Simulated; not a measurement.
Input (RI-MP2/def2-TZVPPD): A basis named .json is the Basis Set Exchange file of that set.

Input:
```yaml
crystal:
  periodic: [false, false, false]
  atoms:
    - {symbol: Li, position_ang: [-0.00000000, -0.00000000, -1.36098014]}
    - {symbol: Li, position_ang: [0.00000000, 0.00000000, 1.36098014]}
basis:
  gaussian:
    orbitals: def2-TZVPPD.json
    fitting: {mean_field: def2-universal-jkfit, correlation: def2-TZVPPD-RIFIT.json}
magnetization: {spin_polarized: true, initial_magnetization: 2}
correlation: {method: mp2, electrons: outside_noble_gas}
```

Output:

```
Functional definition: HF
integrals: 0.00 GiB planned
102 factors; integrals over basis functions are off by at most 2.9e0 eV
116 factors; integrals over basis functions are off by at most 6.8e-1 eV
mean field: 0.05 GiB planned
mean field evaluation 1: about -403.9741 eV, gradient 1.7e0 eV
mean field evaluation 2: about -404.0743 eV, gradient 7.5e-1 eV
mean field evaluation 4: about -404.1012 eV, gradient 3.7e-3 eV
mean field evaluation 8: about -403.9247 eV, gradient 1.1e-2 eV
mean field evaluation 16: about -404.0205 eV, gradient 5.7e-1 eV
mean field evaluation 32: about -403.9247 eV, gradient 1.5e-2 eV
mean field evaluation 64: about -403.1612 eV, gradient 1.0e-5 eV
mean field -404.10119826 eV, -14.8504451266 hartree, gradient 1.5e-6 eV, S^2 2.000032; 14 other end points of the search recorded, 0 dependent functions left out
2 core orbitals not correlated
reference -404.10119826 eV, -14.8504451266 hartree; 2, 0 occupied and 40, 42 virtual orbitals, 116 factors
second order -0.06366551 eV of doubles, -0.00000000 eV of singles
Total energy: -404.16486377 eV, -14.8527847908 hartree
```
